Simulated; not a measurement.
Species: C₂H₆, charge 0, singlet. C2H6 (SMILES CC).
B3LYP-D3(BJ)/def2-TZVP minimum from the program:
```
C
H 1 1.0919
H 1 1.0919 2 107.56
H 1 1.0919 2 107.56 3 -115.60
C 1 1.5262 2 111.32 4 -122.20
H 5 1.0919 1 111.32 2 180.00
H 5 1.0919 6 107.56 1 122.20
H 5 1.0919 6 107.56 7 115.60
```
Charge 0, spin multiplicity 1.

Total energies in hartree. Radicals and triplets start from unrestricted determinants; spin-orbit coupling is neglected. Cores are frozen in correlated methods. No relativity. For partners of very few electrons the exact lower level stands in for a higher one.

| species | HF/cc-pVTZ | CCSD(T)/cc-pVTZ | HF/cc-pVQZ | CCSD(T)/cc-pVQZ | CCSD(T)/cc-pVDZ | CCSDT(Q)/cc-pVDZ |
|---|---|---|---|---|---|---|
| 1: C2H6 (SMILES CC) | -79.25979 | -79.67444 | -79.26503 | -79.69871 | -79.58229 | -79.58331 |
| 2: C (triplet) | -37.69157 | -37.78076 | -37.69331 | -37.78654 | -37.76038 | -37.76071 |
| 3: H (doublet) | -0.49981 | -0.49981 | -0.49995 | -0.49995 | -0.49928 | -0.49928 |

### Question
Work out the enthalpy of formation at 298 K (by atomisation, with harmonic B3LYP-D3(BJ) thermal terms and the atoms' measured values of the G2/97 table; no spin-orbit terms) in kcal/mol: take Hartree-Fock from cc-pVQZ, extrapolate the CCSD(T) correlation energy as X^-3 (X = 3, 4), and add CCSDT(Q) - CCSD(T) in cc-pVDZ. The further terms named in the bracket sum to +1.10384 hartree. 1 hartree = 627.51 kcal/mol.

### Answer

Species 1: correlation (64·(-0.43368) - 27·(-0.41465))/37 = -0.44757; step -0.00102; E1 = -79.26503 + (-0.44757) + (-0.00102) = -79.71362
Species 2: correlation (64·(-0.09323) - 27·(-0.08919))/37 = -0.09618; step -0.00033; E2 = -37.69331 + (-0.09618) + (-0.00033) = -37.78982
Species 3: correlation (64·(0.00000) - 27·(0.00000))/37 = 0.00000; step +0.00000; E3 = -0.49995 + (0.00000) + (+0.00000) = -0.49995
+1·E1 -2·E2 -6·E3 +1.10384 = -0.03044 hartree = -19.1 kcal/mol. Measured: -20.0 kcal/mol, -83.8 kJ/mol (Active Thermochemical Tables 1.112 (ions: stationary electron), as tabulated in the package chemicals); atomic spin-orbit terms, which the calculations lack, would raise the computed values. The composite differs from it by +0.9 kcal/mol; core, relativistic and spin-orbit terms are not in it.
